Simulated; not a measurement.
The input, for the program:

```yaml
crystal:
  periodic: [false, false, false]
  atoms:
    - {symbol: C, position_ang: [0.000000, 0.000000, -0.128267]}
    - {symbol: Be, position_ang: [0.000000, 0.000000, -1.752467]}
    - {symbol: H, position_ang: [0.000000, 0.000000, 1.880733]}
basis:
  gaussian: {orbitals: cc-pVDZ}
magnetization: {spin_polarized: false, initial_magnetization: 1}
correlation: {method: fic_nevpt4_sd, electrons: valence, active_space: {window: {electrons: 3, orbitals: 3}, states: [{multiplicity: 2, weights: [0.5, 1, 1, 1]}], root: 2}}
accuracy: high
```

```sh
$ dft run in.yaml --threads 1 --pin off --events-out ev --progress --plain --max-ram 2393MiB
```

The program prints:

```
634 factors; integrals over basis functions are off by at most 2.7e-9 eV
mean field evaluation 1: about -1431.3178 eV, gradient 2.1e1 eV
mean field evaluation 2: about -1431.3468 eV, gradient 2.1e1 eV
mean field evaluation 4: about -1433.7589 eV, gradient 1.1e1 eV
mean field evaluation 8: about -1434.6753 eV, gradient 3.0e-1 eV
mean field evaluation 16: about -1434.6763 eV, gradient 1.1e-8 eV
mean field evaluation 32: about -1432.9527 eV, gradient 2.2e-3 eV
mean field evaluation 64: about -1431.8626 eV, gradient 8.3e0 eV
mean field evaluation 96: about -1432.2772 eV, gradient 8.1e0 eV
mean field evaluation 128: about -1434.4869 eV, gradient 2.9e0 eV
mean field -1434.67630211 eV, -52.7233816440 hartree, gradient 1.1e-8 eV, S^2 0.750000; 11 other end points of the search recorded, 0 dependent functions left out
reference -1434.67630211 eV, -52.7233816440 hartree; 6, 5 occupied and 27, 28 virtual orbitals, 634 factors
state -1436.28497478 eV, -52.7824992741 hartree
state -1435.29465361 eV, -52.7461056426 hartree
state -1435.29465361 eV, -52.7461056426 hartree
state -1434.03193452 eV, -52.6997015719 hartree
state -1436.28497478 eV, -52.7824992741 hartree; corrected -1440.99122232 eV, -52.9554506813 hartree
state -1435.29465361 eV, -52.7461056426 hartree; corrected -1439.86725948 eV, -52.9141458087 hartree
state -1435.29465361 eV, -52.7461056426 hartree; corrected -1439.86725948 eV, -52.9141458087 hartree
state -1434.03193452 eV, -52.6997015719 hartree; corrected -1439.04129662 eV, -52.8837922336 hartree
Total energy: -1439.86725948 eV, -52.9141458087 hartree
```

Ran on 1 thread of AMD EPYC 7B13, shared host: 1.4 s wall, 0.11 GiB peak host memory.
